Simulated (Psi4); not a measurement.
# wB97X/cc-pVTZ run of SiHCl (SMILES [SiH]Cl)

What is the energy change on altering one bond length of SiHCl at wB97X/cc-pVTZ? 

The results are computed with Psi4 1.11.

5 further runs of the same task are left out: 3 that didn't finish, 2 set aside as unsound or not needed.

### Step 1. The molecule

The species is SiHCl (3 atoms), meant as a singlet with charge 0. As SMILES, `[SiH]Cl`. The shape is that of a PBE0-D4/def2-TZVP optimisation.

Bond lengths: Si1–Cl2 2.077 Å, Si1–H3 1.529 Å. Angles: Cl2–Si1–H3 94.7°.

### Step 2. A single-point energy at wB97X/cc-pVTZ

Input file clhsi.xyz:

```xyz
3
ClHSi
Si    -0.548300     0.570970    -0.233910
Cl     1.275420     0.352820     0.736230
H     -0.727130    -0.923790    -0.502320
```

Input file calc.py:

```python
import psi4

psi4.set_memory(2200000000)
psi4.set_num_threads(1)
psi4.set_output_file('output.dat', False)

with open('clhsi.xyz') as f:
    atoms = ''.join(f.readlines()[2:])
mol = psi4.geometry('0 1\n' + atoms + 'symmetry c1\nno_reorient\nno_com')

options = {'basis': 'cc-pVTZ', 'reference': 'rks', 'puream': True, 'e_convergence': 1e-09, 'd_convergence': 1e-08, 'scf_type': 'pk', 'dft_radial_points': 99, 'dft_spherical_points': 590}
psi4.set_options(options)

energy_value = psi4.energy("wb97x")
print('E =', round(energy_value, 9))
```

The run is started by

```sh
$ python calc.py
```

output.dat, cut to the lines that bear on the results:

```text
[...]
  Running in c1 symmetry.
[...]
  Nuclear repulsion =   68.835515998020284
[...]
  Multiplicity = 1
[...]
  Nalpha       = 16
  Nbeta        = 16
[...]
    Number of basis functions: 82
[...]
   @RKS iter   1:  -750.28390289310846   -4.42893e-01   2.80496e-03 DIIS/ADIIS
[...]
   @RKS iter  11:  -750.30083589664491   -2.50111e-12   3.39580e-09 DIIS
[...]
    Orbital Energies [Eh]
    ---------------------
    Doubly Occupied:
       1A   -101.527462     2A    -66.196085     3A     -9.553959
       4A     -7.312568     5A     -7.309805     6A     -7.307067
       7A     -5.433610     8A     -3.794650     9A     -3.788963
      10A     -3.783121    11A     -0.958830    12A     -0.627389
      13A     -0.487122    14A     -0.454322    15A     -0.444547
      16A     -0.341175
[...]
  @RKS Final Energy:  -750.30083589664491
   => Energetics <=
    Nuclear Repulsion Energy =             68.8355159980202842
    One-Electron Energy =               -1174.0580930446210459
    Two-Electron Energy =                 392.4860004378550116
    DFT Exchange-Correlation Energy =     -37.5642592878993469
    Empirical Dispersion Energy =           0.0000000000000000
    VV10 Nonlocal Energy =                  0.0000000000000000
    Total Energy =                       -750.3008358966451397
[...]
 Multipole Moments:
 ------------------------------------------------------------------------------------
     Multipole            Electronic (a.u.)      Nuclear  (a.u.)        Total (a.u.)
 ------------------------------------------------------------------------------------
 L = 1.  Multiply by 2.5417464519 to convert [e a0] to [Debye]
 Dipole X            :        -25.4623395           25.0933142           -0.3690253
 Dipole Y            :        -24.7696601           24.6944308           -0.0752293
 Dipole Z            :        -16.7239815           16.5140332           -0.2099484
 Magnitude           :                                                    0.4311815
[...]
```

Standard output:

```text
E = -750.300835897
```

It took 57 s on 1 thread of Intel Xeon at 2.50GHz (Skylake/Cascade Lake), shared host; peak memory 0.91 GiB.

### Step 3. The distorted shape, same level

Input file job.json:

```json
{
 "schema_name": "qcschema_input",
 "schema_version": 1,
 "molecule": {
  "schema_name": "qcschema_molecule",
  "schema_version": 2,
  "symbols": ["Si", "Cl", "H"],
  "geometry": [-2.06995875, 1.2026406, -0.99197393, 2.41019449, 0.66673317, 1.39127306, -2.40789848, -1.62204642, -1.49919532],
  "molecular_charge": 0,
  "molecular_multiplicity": 1,
  "fix_symmetry": "c1",
  "fix_com": true,
  "fix_orientation": true
 },
 "driver": "energy",
 "model": {
  "method": "wb97x",
  "basis": "cc-pVTZ"
 },
 "keywords": {
  "puream": true,
  "e_convergence": 1e-09,
  "d_convergence": 1e-08,
  "scf_type": "pk",
  "dft_radial_points": 99,
  "dft_spherical_points": 590,
  "scf_properties": ["DIPOLE", "QUADRUPOLE", "MAYER_INDICES"]
 }
}
```

The run is started by

```sh
$ psi4 --qcschema job.json -n 1 --memory 2200MB
```

stdout, cut to the lines that bear on the results:

```text
[...]
  Running in c1 symmetry.
[...]
  Nuclear repulsion =   54.287710223462732
[...]
  Multiplicity = 1
[...]
  Nalpha       = 16
  Nbeta        = 16
[...]
    Number of basis functions: 82
[...]
   @RKS iter   1:  -750.19412908997697   -7.21060e-01   3.91133e-03 DIIS/ADIIS
[...]
   @RKS iter  12:  -750.24841414153491   -1.08002e-11   6.70510e-09 DIIS
[...]
    Orbital Energies [Eh]
    ---------------------
    Doubly Occupied:
       1A   -101.474619     2A    -66.259738     3A     -9.497955
       4A     -7.257740     5A     -7.252866     6A     -7.251636
       7A     -5.492007     8A     -3.852993     9A     -3.848504
      10A     -3.840838    11A     -0.871350    12A     -0.645044
      13A     -0.437899    14A     -0.389882    15A     -0.382416
      16A     -0.368559
[...]
  @RKS Final Energy:  -750.24841414153491
   => Energetics <=
    Nuclear Repulsion Energy =             54.2877102234627316
    One-Electron Energy =               -1145.2979065338217879
    Two-Electron Energy =                 378.2480745809177165
    DFT Exchange-Correlation Energy =     -37.4862924120935119
    Empirical Dispersion Energy =           0.0000000000000000
    VV10 Nonlocal Energy =                  0.0000000000000000
    Total Energy =                       -750.2484141415347949
[...]
 Multipole Moments:
 ------------------------------------------------------------------------------------
     Multipole            Electronic (a.u.)      Nuclear  (a.u.)        Total (a.u.)
 ------------------------------------------------------------------------------------
 L = 1.  Multiply by 2.5417464519 to convert [e a0] to [Debye]
 Dipole X            :        -11.3211516            9.5859853           -1.7351663
 Dipole Y            :        -26.5007319           26.5493859            0.0486540
 Dipole Z            :         -9.2060058            8.2648117           -0.9411941
 Magnitude           :                                                    1.9745925
 L = 2.  Multiply by 1.3450342976 to convert [e a0^2] to [Debye ang]
 Quadrupole XX       :       -183.8519109          164.5378214          -19.3140895
 Quadrupole XY       :          2.6830242           -3.6278445           -0.9448203
[...]
```

The result, in JSON:

```text
{
 "driver": "energy",
 "model": {
  "method": "wb97x",
  "basis": "cc-pVTZ"
 },
 "success": true,
 "return_result": -750.2484141415349,
 "properties": {
  "calcinfo_nbasis": 82,
  "calcinfo_nmo": 82,
  "calcinfo_nalpha": 16,
  "calcinfo_nbeta": 16,
  "calcinfo_natom": 3,
  "nuclear_repulsion_energy": 54.28771022346273,
  "return_energy": -750.2484141415349,
  "scf_one_electron_energy": -1145.2979065338218,
  "scf_two_electron_energy": 378.2480745809177,
  "scf_xc_energy": -37.48629241209351,
  "scf_dipole_moment": [-1.7351662517542437, 0.048653974641052145, -0.941194086952434],
  "scf_total_energy": -750.2484141415349,
  "scf_iterations": 12
 }
}
```

Run time: 56 s. Hardware: 1 thread of Intel Xeon at 2.50GHz (Skylake/Cascade Lake), shared host; peak memory 0.89 GiB.

### Step 4. Results

Level: wB97X/cc-pVTZ.

| quantity | value |
| --- | --- |
| first shape: total energy | -750.30084 Eh |
| first shape: dipole moment | 1.10 D |
| first shape: HOMO energy | -9.28 eV |
| first shape: LUMO energy | -0.86 eV |
| first shape: HOMO–LUMO gap | 8.43 eV |
| distorted shape: total energy | -750.24841 Eh |
| distorted shape: dipole moment | 5.02 D |
| distorted shape: HOMO energy | -10.03 eV |
| distorted shape: LUMO energy | -1.98 eV |
| distorted shape: HOMO–LUMO gap | 8.05 eV |
| energy change with the Si1–Cl2 bond stretched from 2.077 to 2.700 Å | 1.426 eV |

What this shows: With the Si1–Cl2 bond stretched from 2.077 to 2.700 Å the energy rises by 1.43 eV (33 kcal/mol). The first shape isn't relaxed at this level, so the change isn't measured from a minimum.
